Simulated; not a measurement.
The gradient vanishes at this geometry of OH2 (point group D∞h).

```xyz
3

O      0.0000     0.0000     0.0000
H      0.0000     0.0000     0.9302
H      0.0000     0.0000    -0.9302
```
Charge 0, spin multiplicity 1.

Is this stationary point a minimum or a saddle point for r2SCAN0/def2-TZVP, restricted? Give the evidence from the Hessian.

Saddle of order 2, 1624i, 1624i cm⁻¹. Harmonic wavenumbers (cm⁻¹): 1624i, 1624i, 4121, 4522. The lowest imaginary mode moves mainly H2, H3. Stepping along it and relaxing lowers the energy by 1.30 eV: the bonds are kept, in a shape that is bent, 105° (that point against this one: sorted bond angles differing by up to 75°), and the point group is then C2v (minimum).
